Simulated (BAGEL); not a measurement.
# RI-MP2/def2-SVP (density fitting with qzvpp-jkfit) run of C3H4ClF (SMILES C/C=C(\F)Cl)

Aim: the energy change on altering one bond length of C3H4ClF at RI-MP2/def2-SVP (density fitting with qzvpp-jkfit), from 2 runs. 

Program for the calculation: BAGEL 1.2.2.

## Step 1: The system as given

The species is C3H4ClF (9 atoms), meant as a singlet with charge 0. SMILES: `C/C=C(\F)Cl`. The coordinates come from a GFN2-xTB relaxation.

Bond lengths: C1–C2 1.497 Å, C2–C3 1.322 Å, C3–F4 1.342 Å, C3–Cl5 1.719 Å, C1–H6 1.085 Å, C1–H7 1.089 Å, C1–H8 1.089 Å, C2–H9 1.077 Å. Some angles: C1–C2–C3 123.0°, C2–C3–F4 122.1°, C2–C3–Cl5 125.6°, F4–C3–Cl5 112.3°, C1–C2–H9 118.9°, C3–C2–H9 118.1°, C2–C1–H6 110.4°, C2–C1–H7 110.6°, C2–C1–H8 110.5°, H6–C1–H7 109.0°.

## Step 2: The energy at RI-MP2/def2-SVP (density fitting with qzvpp-jkfit)

Contents of job.json:

```json
{ "bagel": [

{
  "title": "molecule",
  "basis": "svp",
  "df_basis": "qzvpp-jkfit",
  "angstrom": "true",
  "geometry": [
    { "atom": "C", "xyz": [      -0.378600,      -1.137660,       0.096920 ] },
    { "atom": "C", "xyz": [      -0.214320,       0.320190,       0.393790 ] },
    { "atom": "C", "xyz": [       0.551400,       1.119930,      -0.328600 ] },
    { "atom": "F", "xyz": [       1.244240,       0.676980,      -1.389110 ] },
    { "atom": "Cl", "xyz": [       0.788830,       2.799320,      -0.050830 ] },
    { "atom": "H", "xyz": [      -1.026970,      -1.602160,       0.832240 ] },
    { "atom": "H", "xyz": [       0.586730,      -1.641030,       0.107100 ] },
    { "atom": "H", "xyz": [      -0.809360,      -1.279000,      -0.893070 ] },
    { "atom": "H", "xyz": [      -0.741940,       0.743440,       1.231570 ] }
  ]
},

{
  "title": "hf"
},

{
  "title": "mp2",
  "ncore": 9
}

]}
```

Launch:

```console
$ BAGEL_NUM_THREADS=1 BAGEL job.json > job.out
```

What it wrote:

```text
* using 1 threads per process

  ===============================================================
  ===============================================================

  *** Geometry ***

  { "atom" : "C", "xyz" : [     -0.715450,     -2.149866,      0.183152 ] },
  { "atom" : "C", "xyz" : [     -0.405006,      0.605071,      0.744155 ] },
  { "atom" : "C", "xyz" : [      1.041995,      2.116361,     -0.620964 ] },
  { "atom" : "F", "xyz" : [      2.351273,      1.279307,     -2.625037 ] },
  { "atom" : "Cl", "xyz" : [      1.490673,      5.289948,     -0.096055 ] },
  { "atom" : "H", "xyz" : [     -1.940692,     -3.027644,      1.572706 ] },
  { "atom" : "H", "xyz" : [      1.108759,     -3.101097,      0.202390 ] },
  { "atom" : "H", "xyz" : [     -1.529469,     -2.416960,     -1.687658 ] },
  { "atom" : "H", "xyz" : [     -1.402063,      1.404898,      2.327330 ] },

  Number of auxiliary basis functions:      502

  Since a DF basis is specified, we compute 2- and 3-index integrals:
    o Being stored without compression. Storage requirement is 0.035 GB

  Number of basis functions:       94
  Number of electrons      :       48

    * METHOD: MOLECULE                             0.23

  *** RHF ***

  === Nuclear Repulsion ===
   213.4555838081

      * DIIS with orbital gradients will be used.

  === RHF iteration (svp) ===
      0       -674.34682802          0.01567017           0.08
      1       -674.47196463          0.00945406           0.07
      2       -674.51962073          0.00158568           0.07
      3       -674.52204511          0.00049723           0.07
      4       -674.52225902          0.00013809           0.07
      5       -674.52229642          0.00005031           0.07
      6       -674.52230132          0.00001404           0.09
      7       -674.52230162          0.00000528           0.08
      8       -674.52230166          0.00000163           0.07
      9       -674.52230167          0.00000059           0.07
     10       -674.52230167          0.00000018           0.07
     11       -674.52230167          0.00000007           0.07
     12       -674.52230167          0.00000003           0.07
     13       -674.52230167          0.00000001           0.07
    * SCF iteration converged.

    * Permanent dipole moment:
           (    0.454204,     0.421105,    -0.444798) a.u.

    * METHOD: HF                                   1.21

  *** RHF ***

  === Nuclear Repulsion ===
   213.4555838081

      * DIIS with orbital gradients will be used.

  === RHF iteration (svp) ===
      0       -674.52230167          0.00000000           0.07
    * SCF iteration converged.

    * Permanent dipole moment:
           (    0.454203,     0.421105,    -0.444797) a.u.

  === DF-MP2 calculation ===

    * freezing 9 orbitals
    * 3-index integral transformation done
    * assembly done

      MP2 correlation energy:   -0.7245013210      0.05

      MP2 total energy:       -675.2468029886

    * METHOD: MP2                                  0.22

  ===============================================================
```

It took 1.9 s on 1 thread of Arm Neoverse V2, shared host; peak memory 0.14 GiB.

## Step 3: The distorted shape at the same level

Contents of calc.json:

```json
{ "bagel": [

{
  "title": "molecule",
  "basis": "svp",
  "df_basis": "qzvpp-jkfit",
  "angstrom": true,
  "geometry": [
    { "atom": "C", "xyz": [       0.138317,      -0.968050,       1.284920 ] },
    { "atom": "C", "xyz": [       0.302597,       0.489800,       1.581790 ] },
    { "atom": "C", "xyz": [       1.068317,       1.289540,       0.859400 ] },
    { "atom": "F", "xyz": [       1.761157,       0.846590,      -0.201110 ] },
    { "atom": "Cl", "xyz": [       1.305747,       2.968930,       1.137170 ] },
    { "atom": "H", "xyz": [      -0.510053,      -1.432550,       2.020240 ] },
    { "atom": "H", "xyz": [       1.103647,      -1.471420,       1.295100 ] },
    { "atom": "H", "xyz": [      -0.809360,      -1.279000,      -0.893070 ] },
    { "atom": "H", "xyz": [      -0.225023,       0.913050,       2.419570 ] }
  ]
},

{ "title": "hf", "charge": 0 },

{ "title": "mp2", "charge": 0, "ncore": 9 }

]}
```

Launch:

```console
$ BAGEL_NUM_THREADS=1 BAGEL calc.json > calc.out
```

What it wrote:

```text
* using 1 threads per process

  ===============================================================
  ===============================================================

  *** Geometry ***

  { "atom" : "C", "xyz" : [      0.261381,     -1.829349,      2.428147 ] },
  { "atom" : "C", "xyz" : [      0.571825,      0.925588,      2.989150 ] },
  { "atom" : "C", "xyz" : [      2.018827,      2.436877,      1.624031 ] },
  { "atom" : "F", "xyz" : [      3.328104,      1.599823,     -0.380043 ] },
  { "atom" : "Cl", "xyz" : [      2.467504,      5.610465,      2.148940 ] },
  { "atom" : "H", "xyz" : [     -0.963860,     -2.707127,      3.817700 ] },
  { "atom" : "H", "xyz" : [      2.085591,     -2.780581,      2.447384 ] },
  { "atom" : "H", "xyz" : [     -1.529469,     -2.416960,     -1.687658 ] },
  { "atom" : "H", "xyz" : [     -0.425232,      1.725414,      4.572325 ] },

  Number of auxiliary basis functions:      502

  Since a DF basis is specified, we compute 2- and 3-index integrals:
    o Being stored without compression. Storage requirement is 0.035 GB

  Number of basis functions:       94
  Number of electrons      :       48

    * METHOD: MOLECULE                             0.23

  *** RHF ***

  === Nuclear Repulsion ===
   210.2888518405

      * DIIS with orbital gradients will be used.

  === RHF iteration (svp) ===
      0       -674.11648381          0.01592358           0.08
      1       -674.24456520          0.01161354           0.07
      2       -674.31840363          0.00161349           0.07
      3       -674.32173080          0.00058192           0.07
      4       -674.32202485          0.00016983           0.07
      5       -674.32208175          0.00007631           0.07
      6       -674.32208954          0.00002765           0.07
      7       -674.32209050          0.00000643           0.08
      8       -674.32209059          0.00000267           0.07
      9       -674.32209060          0.00000113           0.07
     10       -674.32209060          0.00000041           0.07
     11       -674.32209060          0.00000016           0.07
     12       -674.32209060          0.00000007           0.07
     13       -674.32209060          0.00000003           0.07
     14       -674.32209060          0.00000001           0.07
     15       -674.32209060          0.00000001           0.07
    * SCF iteration converged.

    * Permanent dipole moment:
           (   -0.060184,    -0.100608,    -1.188879) a.u.

    * METHOD: HF                                   1.35

  *** RHF ***

  === Nuclear Repulsion ===
   210.2888518405

      * DIIS with orbital gradients will be used.

  === RHF iteration (svp) ===
      0       -674.32209060          0.00000000           0.07
    * SCF iteration converged.

    * Permanent dipole moment:
           (   -0.060184,    -0.100609,    -1.188879) a.u.

  === DF-MP2 calculation ===

    * freezing 9 orbitals
    * 3-index integral transformation done
    * assembly done

      MP2 correlation energy:   -0.7475232866      0.05

      MP2 total energy:       -675.0696138900

    * METHOD: MP2                                  0.22

  ===============================================================
```

Run time: 2 s. Hardware: 1 thread of Arm Neoverse V2, shared host; peak memory 0.14 GiB.

## Step 4: Results

Level: RI-MP2/def2-SVP (density fitting with qzvpp-jkfit), 9 core orbitals frozen.

| quantity | value |
| --- | --- |
| first shape: total energy | -675.24680 Eh |
| first shape: correlation energy (9 core orbitals frozen) | -724.5 mEh |
| distorted shape: total energy | -675.06961 Eh |
| distorted shape: correlation energy (9 core orbitals frozen) | -747.5 mEh |
| energy change with the C1–H8 bond stretched from 1.089 to 2.396 Å | 4.822 eV |

One bond (distorted shape) is far stretched, which a spin-restricted single reference describes badly; perturbation theory on it can break down and give far too much correlation. With the C1–H8 bond stretched from 1.089 to 2.396 Å the energy rises by 4.82 eV (465 kJ/mol). The first shape isn't relaxed at this level, so the change isn't measured from a minimum. A restricted reference can't describe the breaking bond well at this length.
